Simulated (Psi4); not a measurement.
Approach curve of the dimer HF ··· HF (SMILES F and F). Monomers: optimised at B3LYP-D3(BJ) (def2-TZVP), held rigid. Orientation: a higher rigid-body minimum at GFN2-xTB. The monomers approach along the line of their centres of mass (distance R); nothing else relaxes.

Geometry at R = 2.71 Å (first 2 atoms: monomer A):
```
4

F      0.4622     0.0000     0.0000
H     -0.4622     0.0000     0.0000
F      1.8259    -0.3161    -2.3390
H      1.6520    -0.1918    -1.4396
```

Calculation: Psi4 with SAPT0/jun-cc-pVDZ, frozen core.

Components in kcal/mol:

```
R / Å  electrostatics  exchange  induction  dispersion  total
-----  --------------  --------  ---------  ----------  -----
2.11           -20.85     49.13     -13.16       -3.88  11.24
2.31           -13.34     22.39      -6.23       -2.20   0.62
2.54            -8.63      8.97      -2.69       -1.17  -3.52
2.71            -6.60      4.53      -1.49       -0.74  -4.30
2.93            -4.88      1.85      -0.72       -0.43  -4.18
3.14            -3.79      0.78      -0.38       -0.26  -3.65
3.44            -2.75      0.23      -0.17       -0.13  -2.83
3.68            -2.19      0.08      -0.09       -0.08  -2.29
4.22            -1.41      0.01      -0.03       -0.03  -1.46
4.91            -0.86      0.00      -0.01       -0.01  -0.89
5.94            -0.47      0.00       0.00        0.00  -0.48
7.20            -0.25      0.00       0.00        0.00  -0.26
```
